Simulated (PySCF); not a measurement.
# C5H10O: calculation and literature

Mapped SMILES: `[CH2:1]=[CH:2][O:3][CH:4]([CH3:5])[CH3:6]`. Each H is labelled by its parent atom. Ha(C1) is cis to O3; Hb(C1) is trans to O3.

Measured values that the calculation should reproduce: δ ¹H H(C4) 4.06; H(C5)/H(C6) 1.23 ppm (measured; solution, not stated per compound (mostly CDCl3 or CCl4); Pretsch, Buehlmann, Badertscher, Structure Determination of Organic Compounds, 4th ed. (2009)).

Calculated, not measured (PySCF): structure optimised with PBE0-D3(BJ)/def2-TZVP, σ from GIAO-B97-2/pcSseg-2. No solvent, non-relativistic Hamiltonian, fast rotation and ring inversion assumed for equivalent nuclei, single conformer.

Q: How close does the calculation come?

A: 
Reference values: measured (solution, not stated per compound (mostly CDCl3 or CCl4); Pretsch, Buehlmann, Badertscher, Structure Determination of Organic Compounds, 4th ed. (2009)).
```json
{"atoms": "H(C4)", "quantity": "δ ¹H", "reference": "4.06", "computed": "4.30", "computed, scaled": "4.17"}
{"atoms": "H(C5)/H(C6)", "quantity": "δ ¹H", "reference": "1.23", "computed": "1.21", "computed, scaled": "1.28"}
```

Computed shifts are σ(ref) − σ with the named reference compound (TMS for H and C) calculated as an isolated molecule at the same level. The measured values may be among those fitted. Expected solution values come from regression of measured δ (H and C: mostly CDCl3, vs TMS) on computed σ: ¹H: δ = 29.81 − 0.938σ (rms 0.14 ppm, 293 shifts, 0.16 ppm with the 4 outliers that the fit left out). A few per cent of atoms miss by over 2 rms, more outside the fitted compound classes.

Q: How far are the unscaled ¹H shifts from the references?

A: Mean signed difference +0.11 ppm, mean absolute 0.13 ppm over 2 comparisons; the largest is +0.24 ppm at H(C4) (hydrogen on an sp3 CH bonded to O).

Time and hardware: the B97-2/pcSseg-2 NMR shielding run behind this (16 atoms in its input) took 56 s of wall time on one thread of Arm Neoverse V1, with a peak memory of 1.5 GiB. The host was shared, so the time is rough.
